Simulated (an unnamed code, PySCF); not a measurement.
Molecule: 1,1-difluoroethane, C₂H₄F₂, net charge 0, singlet state. 
Coordinates optimised at B3LYP-D3(BJ)/def2-TZVP (unnamed code):
```
C
F 1 1.3715
F 1 1.3715 2 106.89
H 1 1.0926 2 107.35 3 114.92
C 1 1.5017 4 114.35 3 122.69
H 5 1.0898 1 109.82 4 -59.97
H 5 1.0898 6 109.06 1 -120.39
H 5 1.0899 6 109.32 7 -119.48
```
Charge 0, spin multiplicity 1.

PBE beside other levels, property by property. Valence correlation only, unless marked. Open shells are spin-unrestricted. Spin-orbit coupling is left out. No relativistic terms. CBS marks a two-point X^-3 extrapolation of the correlation energy; Hartree-Fock from the larger set (for Q and 5 zeta extrapolated as (X+1)exp(-9√X)). The bracket is a focal-point correction in the basis named. Rows marked 298 K are enthalpies with B3LYP-D3(BJ) harmonic zero-point and thermal terms from PySCF. Enthalpies of formation rest on the atoms' values in the G2/97 table (older ones for B and Si), with no core term in the frozen-core levels. Vertical energies are electronic, to the SCF solution reached for that spin. Anions need diffuse functions, of which def2-TZVPD holds fewer than the aug- sets. The coupled-cluster column (unnamed code) is a level with limits of its own: (a) RI-MP2/CBS(aug-cc-pVTZ,aug-cc-pVQZ)+[CCSD(T)-MP2]/aug-cc-pVTZ; (b) CCSD(T)/CBS(aug-cc-pVTZ,aug-cc-pVQZ); (c) CCSD(T)/CBS(cc-pVQZ,cc-pV5Z).

```tsv
property	PBE/def2-TZVPD (unnamed code)	r2SCAN/def2-TZVPD (unnamed code)	wB97M-V/def2-TZVPD (unnamed code)	RI-MP2/CBS(aug-cc-pVTZ,aug-cc-pVQZ) (unnamed code)	coupled cluster	measured
deprotonation enthalpy (C-H bond), 298 K, to C[C-](F)F + H+ (kcal/mol)	392.3	397.6	393.4	397.7	398.0 (b)	-
vertical triplet-singlet gap (eV)	8.24	8.62	9.26	9.50	9.34 (b)	-
enthalpy of formation at 298 K by atomisation (kcal/mol)	-137.9	-121.9	-121.5	-137.4	-119.8 (c)	-118.8
vertical ionisation energy to the doublet (eV)	11.80	12.03	12.52	13.02	12.93 (b)	-
C-C bond dissociation enthalpy, 298 K, to [CH3] (CH3) + F[CH]F (kcal/mol)	93.0	88.5	97.6	101.1	97.7 (a)	-
C-H bond dissociation enthalpy, 298 K, to C[C](F)F + H atom (kcal/mol)	94.3	94.2	100.3	101.1	101.3 (c)	-
```

Measured values: CRC Handbook, as tabulated in the package chemicals; they hold spin-orbit effects, which all levels lack, and core correlation, which the frozen-core levels lack. This is an older compilation, not checked against later work.

As the rows show:
- deprotonation enthalpy (C-H bond), 298 K, to C[C-](F)F + H+: PBE lies 5.7 kcal/mol below coupled cluster.
- vertical triplet-singlet gap: PBE lies 1.10 eV below coupled cluster.
- enthalpy of formation at 298 K by atomisation: PBE lies 19.1 kcal/mol below the measured value.
- vertical ionisation energy to the doublet: PBE lies 1.13 eV below coupled cluster.
- C-C bond dissociation enthalpy, 298 K, to [CH3] (CH3) + F[CH]F: PBE lies 4.7 kcal/mol below coupled cluster.
- C-H bond dissociation enthalpy, 298 K, to C[C](F)F + H atom: PBE lies 7.0 kcal/mol below coupled cluster.
